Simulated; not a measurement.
Reactions of C₂H₇NO (`CC(N)O`).

Gas-phase electronic energies from the program, PBE0-D4/def2-TZVP geometries. CBS: MP2 limit from def2 TZ/QZ plus the TZ coupled-cluster correction, frozen cores. This one scheme is used for every species. DFT in def2-TZVPP. One conformer a species, not always the lowest.

```tsv
reaction	ωB97M-V (kJ/mol)	CCSD(T)/CBS(def2) (kJ/mol)
`CC(N)O` + `C=N` → `C=NC(C)O` + NH₃	-15	-17
`CC(N)O` + CH₃NH₂ → `CNC(C)N` + H₂O	-8	-14
`CC(N)O` + HCl → `CC(O)Cl` + NH₃	-2	-2
`CC(N)O` + `SS` → `NC(O)SS` + CH₄	-14	-13
`CC(N)O` + NH₃ → `NC(N)O` + CH₄	5	9
`CC(N)O` + `C=O` → `CC(N)C=O` + H₂O	-45	-51
```

Largest T1 diagnostic: 0.015, for `C=O`.

Wall-clock times of runs on species here: PBE0-D4/def2-TZVP vibrational analysis (14 runs), 0.8 s to 6.7 min each. They ran on 2 to 4 threads of various AMD EPYC, Arm Neoverse and Intel Xeon processors (where recorded). Some shared hosts; development build.
